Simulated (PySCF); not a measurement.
Run record: geometry optimisation, `O=C(F)C(=O)F` (oxalyl fluoride).

Computed with PBE0-D3(BJ)/def2-SVP geometry optimisation, gas phase (PySCF 2.14.0). Start geometry: GFN2-xTB. The command runs a driver script over a list of jobs; the input below is this job's line of settings and its coordinates in Å.

Command:
```bash
OMP_NUM_THREADS=1 python probes_run.py task.json out
```

Input:
```
{"job": {"xc": "PBE0", "basis": "def2-SVP", "d3": "d3bj", "grid": 1, "shake": 0.01, "kind": "geom"}, "charge": 0, "multiplicity": 1}
O     -1.128870    -1.105540    -0.769710
C     -0.735850    -0.170110    -0.168280
F     -1.551620     0.771990     0.347860
C      0.764180     0.167750     0.156490
O      1.147460     1.073040     0.757340
F      1.528860    -0.767140    -0.368360
```

Problem. Give the output.

Solution. 
```
step   0  E = -425.58570290  max force = 0.040960
step   1  E = -425.58452526  max force = 0.021696
step   2  E = -425.58742309  max force = 0.011021
step   3  E = -425.58821519  max force = 0.007115
step   4  E = -425.58827953  max force = 0.009059
step   5  E = -425.58859656  max force = 0.000810
step   6  E = -425.58861095  max force = 0.000316
optimisation converged
```

Energies in Eh; «max force» is the largest Cartesian gradient component in Eh/bohr.

Problem. Give the first gradient maximum in eV/Å.

Solution. With 1 Eh/bohr = 51.422 eV/Å, 2.106 eV/Å.

Problem. At which steps does the energy rise by more than 1e-5 Eh?

Solution. At step 1 (+1.18 mEh).

In short: final energy -425.58861 Eh after 6 steps; dipole 0.01 D.

Problem. Where do the atoms end?

Solution. 0.026 Å rms from the input after alignment:
```
atom  x, y, z in Å
O1    -1.3602   -0.8647   -0.6597
C2    -0.7556   -0.0257   -0.0960
F3    -1.3064    1.0222    0.4796
C4     0.7632    0.0162    0.0816
O5     1.3683    0.8468    0.6574
F6     1.3145   -1.0242   -0.5069
```

Problem. Estimate the wall time. Hardware: one thread of an AMD EPYC 7R43 (shared host). And the peak memory of the process?

Solution. About 12 s, with 0.36 GiB resident at the peak, the Python interpreter and its libraries included.
Labels such as C1 count atoms from 1, the log's own numbers from 0.
